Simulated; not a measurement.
Molecular dynamics of BClFH₃

Input:

```yaml
crystal:
  periodic: [false, false, false]
  atoms:
    - { symbol: B, position_ang: [0.010481, -0.190769, 0.030936] }
    - { symbol: F, position_ang: [0.007909, 0.139687, 1.542041] }
    - { symbol: H, position_ang: [1.062958, 0.103024, -0.463061] }
    - { symbol: H, position_ang: [-1.061855, 0.036894, -0.454607] }
    - { symbol: Cl, position_ang: [0.072526, -2.15952, 0.545004] }
    - { symbol: H, position_ang: [0.045282, -1.044017, 1.611286] }
basis:
  gaussian: { orbitals: def2-SVP }
hamiltonian:
  xc: r2scan
  dispersion: d4
md:
  timestep: 0.5
  n_steps: 200
  ensemble: nve
  temperature: 300.0
  initial_velocities: maxwell_boltzmann
  seed: 5153
```

Run as:

```bash
$ dft run input.yaml --threads 1 --pin off --max-ram 2048MiB --backend cpu --events-out ev --progress --plain --runs-dir out
```

It starts at the highest image of a converged band, a first-order saddle point between two minima.

Output, in part (step lines, the closing report, with atoms numbered from 0):

```
md step     0: t =     0.00 fs  T =   300.0 K  F+E_penalty+E_count = -15955.77721432 eV  E_kin = 0.155112 eV  conserved = -15955.62210232 eV  (25 SCF iters)
md step     1: t =     0.50 fs  T =   297.2 K  F+E_penalty+E_count = -15955.77575803 eV  E_kin = 0.153670 eV  conserved = -15955.62208768 eV  (30 SCF iters)
md step     2: t =     1.00 fs  T =   288.7 K  F+E_penalty+E_count = -15955.77131717 eV  E_kin = 0.149266 eV  conserved = -15955.62205089 eV  (30 SCF iters)
md step     3: t =     1.50 fs  T =   275.5 K  F+E_penalty+E_count = -15955.76446907 eV  E_kin = 0.142467 eV  conserved = -15955.62200165 eV  (30 SCF iters)
md step     4: t =     2.00 fs  T =   259.3 K  F+E_penalty+E_count = -15955.75599373 eV  E_kin = 0.134043 eV  conserved = -15955.62195057 eV  (29 SCF iters)
md step     5: t =     2.50 fs  T =   241.4 K  F+E_penalty+E_count = -15955.74670624 eV  E_kin = 0.124799 eV  conserved = -15955.62190688 eV  (30 SCF iters)
md step     6: t =     3.00 fs  T =   223.3 K  F+E_penalty+E_count = -15955.73730915 eV  E_kin = 0.115432 eV  conserved = -15955.62187698 eV  (29 SCF iters)
md step     7: t =     3.50 fs  T =   205.8 K  F+E_penalty+E_count = -15955.72828843 eV  E_kin = 0.106425 eV  conserved = -15955.62186389 eV  (30 SCF iters)
[... lines left out ...]
md step   197: t =    98.50 fs  T =  1303.8 K  F+E_penalty+E_count = -15956.29592666 eV  E_kin = 0.674103 eV  conserved = -15955.62182345 eV  (27 SCF iters)
md step   198: t =    99.00 fs  T =  1324.6 K  F+E_penalty+E_count = -15956.30686109 eV  E_kin = 0.684878 eV  conserved = -15955.62198285 eV  (27 SCF iters)
md step   199: t =    99.50 fs  T =  1346.8 K  F+E_penalty+E_count = -15956.31846729 eV  E_kin = 0.696325 eV  conserved = -15955.62214247 eV  (27 SCF iters)
md step   200: t =   100.00 fs  T =  1365.4 K  F+E_penalty+E_count = -15956.32823652 eV  E_kin = 0.705991 eV  conserved = -15955.62224570 eV  (23 SCF iters)
Total energy: -15956.32824496 eV, -586.3842474147 hartree
Atom 0 at    -0.013772     0.870360     0.291045 Å, force    -0.220265     0.452205     0.616241 eV/Å
Atom 1 at    -0.015450     1.188320     1.570476 Å, force     0.010364    -0.022789     0.606258 eV/Å
Atom 2 at     1.072978     0.975063    -0.196450 Å, force     0.058901    -0.280748    -0.657344 eV/Å
Atom 3 at    -1.120205     0.640085    -0.121674 Å, force     0.149674    -0.239286    -0.574586 eV/Å
Atom 4 at     0.097216    -3.033117     0.431135 Å, force     0.055065     0.061904    -0.376158 eV/Å
Atom 5 at    -0.074329    -2.940016     1.690971 Å, force    -0.053739     0.028714     0.385590 eV/Å
Dipole moment:    -0.034025    -0.084364     0.159550 e Å
```

The steps, from the saved trajectory:

```
time (fs)  T (K)  potential energy less start (eV)  conserved less start (meV/atom)
        0    300                             0.000                             0.00
        3    223                             0.040                             0.04
        6    130                             0.088                             0.03
        9     54                             0.128                             0.07
       12    151                             0.077                             0.03
       15    278                             0.011                             0.02
       18    375                            -0.038                             0.02
       21    470                            -0.088                             0.02
       24    561                            -0.135                             0.04
       27    770                            -0.243                             0.03
       30   1025                            -0.375                             0.02
       33   1214                            -0.473                            -0.05
       36   1135                            -0.432                             0.03
       39   1120                            -0.424                             0.02
       42   1238                            -0.484                             0.06
       45   1488                            -0.615                            -0.06
       48   1466                            -0.603                             0.03
       51   1409                            -0.574                            -0.01
       54   1323                            -0.529                             0.07
       57   1459                            -0.599                             0.00
       60   1570                            -0.657                             0.01
       63   1570                            -0.657                            -0.03
       66   1411                            -0.574                             0.03
       69   1399                            -0.568                             0.04
       72   1513                            -0.627                            -0.01
       75   1514                            -0.628                             0.02
       78   1461                            -0.600                            -0.02
       81   1337                            -0.536                             0.06
       84   1375                            -0.556                             0.00
       87   1425                            -0.581                             0.04
       90   1482                            -0.611                            -0.03
       93   1363                            -0.549                             0.04
       96   1308                            -0.521                             0.01
       99   1325                            -0.530                             0.02
```

The run went to its last step. The conserved energy stayed within 0.089 meV per atom of its start (net change -0.024 meV per atom), so the integration is sound. The kinetic energy rose, since the run started high on the potential surface and went downhill. It ends in pieces (BFH2 + ClH), so much of that is their flight and rotation, not heat. A run of 0.1 ps of so small a system gives no equilibrium averages. The orbitals stay closed-shell, which can raise the energy where a bond breaks towards radicals; this wasn't checked here.

Between its relaxed ends the band would form B1–Cl5, F2–H6 and break B1–F2, Cl5–H6. These pairs go: B1–Cl5 2.04 → 3.91 Å, F2–H6 1.19 → 4.13 Å, B1–F2 1.55 → 1.32 Å, Cl5–H6 1.54 → 1.27 Å. In the last frame they stand as before the step (other bonds may differ from the relaxed reactants and products). It ends as BFH2 + ClH. Pairs count as bonded within 1.25 times the sum of covalent radii (0.12 Å more for H–H).

Last frame:

```xyz
6
Properties=species:S:1:pos:R:3
B -0.014 0.870 0.291
F -0.015 1.188 1.571
H 1.073 0.975 -0.197
H -1.120 0.640 -0.122
Cl 0.097 -3.033 0.431
H -0.074 -2.940 1.691
```

Run time: 8.1 min on 1 thread of Arm Neoverse V1 (shared host), peak memory 0.11 GiB.
